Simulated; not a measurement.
Born–Oppenheimer molecular dynamics of C2HS (4 atoms, charge -1, multiplicity 1). It starts from a relaxed structure.

Computed with an electronic-structure code, RKS r2SCAN-D4/cc-pVDZ.

```yaml
ensemble: NVE (velocity Verlet)
time_step: 0.5 fs
steps_asked: 300
starting_velocities_drawn_for: 400 K
seed: 185925
```

First frame:

```xyz
4
Properties=species:S:1:pos:R:3
C -0.442 -0.542 1.008
C -0.259 0.150 -0.097
S 1.469 -0.409 -0.097
H -0.768 0.802 -0.815
```

(1) What does the run give?

(2) What happens to the structure?

(3) How do temperature and energy run in time?

Answers

(1) All steps were run.

```json
{
 "steps done": "300",
 "time covered": "150 fs",
 "mean temperature over the second half": "199 K",
 "spread of the potential energy over the second half": "8.0 meV per atom",
 "mean potential energy of the second half above the start": "13.2 meV per atom"
}
```

The conserved energy stayed within 0.56 meV per atom of its start (net change 0.1 meV per atom), so the integration is sound. The temperature averaged 0.50 of the 400 K drawn at the start: a run that starts near a minimum puts about half its kinetic energy into the potential. A run of 0.15 ps of so small a system gives no equilibrium averages. Limits of this set-up: an anion without diffuse functions, the dipole of an ion depends on the origin.

(2) The same pairs are bonded in the first frame and the last. Pairs count as bonded within 1.25 times the sum of covalent radii (0.12 Å more for H–H). This is one draw of velocities; another would differ in detail.

(3) 
```csv
time (fs),T (K),potential energy less start (eV),conserved less start (meV/atom)
0.0,400,0.000,0.00
12.5,108,0.077,0.37
25.0,53,0.091,0.42
37.5,353,0.012,0.07
50.0,174,0.060,0.31
62.5,108,0.077,0.37
75.0,359,0.011,0.04
87.5,82,0.084,0.41
100.0,111,0.076,0.38
112.5,364,0.009,0.00
125.0,100,0.079,0.44
137.5,205,0.051,0.21
150.0,313,0.023,0.10
```

Time of the run: 5.3 min on 1 thread of Intel(R) Xeon(R) Platinum 8259CL CPU @ 2.50GHz (Skylake/Cascade Lake), with other jobs on the host, peak memory 0.1 GiB.
